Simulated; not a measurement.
Cubic perovskite KNbO₃ (cubic high-temperature phase) was calculated with HSE06 (plane waves, PAW).

Run with plane-wave cutoff 520 eV, 6×6×6 k mesh, no spin polarisation, scalar-relativistic PAW data made under PBE.

Computed at the level's own relaxed cell.

```xyz
5
Lattice="3.9811 0.0000 0.0000 0.0000 3.9811 0.0000 0.0000 0.0000 3.9811" Properties=species:S:1:pos:R:3 pbc="T T T"
K      0.0000     0.0000     0.0000
Nb     1.9905     1.9905     1.9905
O      1.9905     0.0000     1.9905
O      0.0000     1.9905     1.9905
O      1.9905     1.9905     0.0000
```

Task: Give the elastic tensor (Voigt notation, GPa, ions relaxed, in the Cartesian axes of the cell as printed).

Result: 
```
  435.5    85.3    85.3     0.0     0.0     0.0
   85.3   435.5    85.3     0.0     0.0     0.0
   85.3    85.3   435.5     0.0     0.0     0.0
    0.0     0.0     0.0   105.7     0.0     0.0
    0.0     0.0     0.0     0.0   105.7     0.0
    0.0     0.0     0.0     0.0     0.0   105.7
```

Note: the relaxation could not lower the start's symmetry, so the cell can be a saddle point above a distorted one.

Computed values are for the static lattice.

The program is a first-principles code.
